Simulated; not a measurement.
# A basis-limit estimate, worked out

An elementary step of C$_{2}$H$_{3}$Cl$_{2}$F, singlet (C₂H₃Cl₂F (CC(F)(Cl)Cl) → C₂H₂Cl₂ (C=C(Cl)Cl) + HF; bonds formed: F1–H8; bonds broken: F1–C2, C5–H8). “Start” is the structure reached by relaxing down from the saddle towards the reactants; PBE0-D4/def2-TZVP structures. The saddle:

```xyz
8
angstrom
F -0.6585 -1.0024 1.3255
C -0.1819 -0.3641 -0.5111
Cl 0.7371 -1.6914 -1.0234
Cl -1.7398 -0.2531 -1.1664
C 0.4248 0.7432 0.1166
H 1.5079 0.7622 0.1013
H -0.0902 1.6902 0.0090
H 0.0006 0.1152 1.1486
```

Computed with an electronic-structure code (basis: def2-TZVPP and def2-QZVPP); correlated methods freeze the cores.

Energies in eV:

| quantity | saddle | start |
| --- | --- | --- |
| Hartree–Fock, triple zeta (X = 3) | -29820.24828 | -29824.00006 |
| Hartree–Fock, quadruple zeta (X = 4) | -29821.16099 | -29824.90482 |
| MP2 correlation, X = 3 | -27.16900 | -26.41106 |
| MP2 correlation, X = 4 | -29.52606 | -28.75332 |
| CCSD(T) correlation, X = 3 | -29.41139 | -28.71626 |

Work out the barrier at the basis limit: extrapolate Hartree–Fock as E(X) = E∞ + A exp(−7.88 √X) and the MP2 correlation as E(X) = E∞ + B X^−2.97 (the exponents that Neese and Valeev fitted for def2-TZVPP and QZVPP), then add CCSD(T) − MP2 in triple zeta.

Each step is linear, so take the differences first (saddle − start): Hartree–Fock 3.75178 (X = 3) and 3.74383 (X = 4); MP2 correlation -0.75794 and -0.77274; CCSD(T) correlation -0.69513.
Two points give E∞ = E(4) + w [E(4) − E(3)], with w = 1/(exp(7.88 (2 − √3)) − 1) = 0.1377 for Hartree–Fock and w = 1/((4/3)^2.97 − 1) = 0.7407 for the correlation.
Hartree–Fock: 3.74383 + 0.1377 × (-0.00795) = 3.7427 eV.
MP2 correlation: -0.77274 + 0.7407 × (-0.01480) = -0.7837 eV.
CCSD(T) − MP2: -0.69513 − (-0.75794) = 0.0628 eV.
Sum: 3.7427 + (-0.7837) + 0.0628 = 3.0218 eV, or 69.68 kcal/mol. Plain CCSD(T) in triple zeta gives 3.0567 eV, so the larger basis shifts the result by -0.0349 eV.

The T1 diagnostic stays at or below 0.019.

For scale, one of the runs: CCSD(T)/def2-TZVPP, 219 basis functions (an equivalent command: `dft run in.yaml --threads 4`). Hardware: 4 CPU threads, shared host. Wall time 92 s; peak host memory 3.4 GiB.
